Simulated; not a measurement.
A made-up structure of C$_{3}$H$_{2}$F, doublet:

```json
{"atom": "C1", "x (Å)": "0.9454", "y (Å)": "-0.1286", "z (Å)": "-1.2628"}
{"atom": "C2", "x (Å)": "-0.6219", "y (Å)": "-0.6453", "z (Å)": "0.3938"}
{"atom": "C3", "x (Å)": "0.2888", "y (Å)": "0.3511", "z (Å)": "-0.1520"}
{"atom": "F4", "x (Å)": "-1.3821", "y (Å)": "-1.4484", "z (Å)": "0.8661"}
{"atom": "H5", "x (Å)": "1.0375", "y (Å)": "0.6241", "z (Å)": "0.5976"}
{"atom": "H6", "x (Å)": "-0.2676", "y (Å)": "1.2470", "z (Å)": "-0.4428"}
```

It is relaxed with PBE-D4/def2-SVP and then PBE0-D4/def2-TZVP. Atoms count as bonded within 1.22 times the sum of their covalent radii (H–H: 0.88 Å). The end point is not checked to be a true minimum.

Task: Does its bonding change? (Judge from chemistry; the calculation decides.)

Result: By the calculation: Yes. Formed: C1–C2; broken: none.

Where it ends: The first stage lowers the energy by 5.83 eV in 12 steps. It ends as C₃H₂F ([F][C]1[C][CH2]1):
```csv
atom,x (Å),y (Å),z (Å)
C1,0.4734,-0.6231,-0.9447
C2,-0.3726,-0.7894,-0.0068
C3,0.3178,0.5829,-0.0471
F4,-1.2514,-1.4302,0.6931
H5,1.0824,0.8109,0.6970
H6,-0.2496,1.4490,-0.3915
```

Labels in which every atom is bracketed show which atoms are joined, not bond orders.

For scale, one of the runs: PBE0-D4/def2-TZVP relaxation, 136 basis functions, launched by `dft run in.yaml --threads 2 --pin off --events-out ev --progress --plain --max-ram 4352MiB`. The run took about 16 s on 2 CPU threads of an Arm Neoverse V2 (shared host).
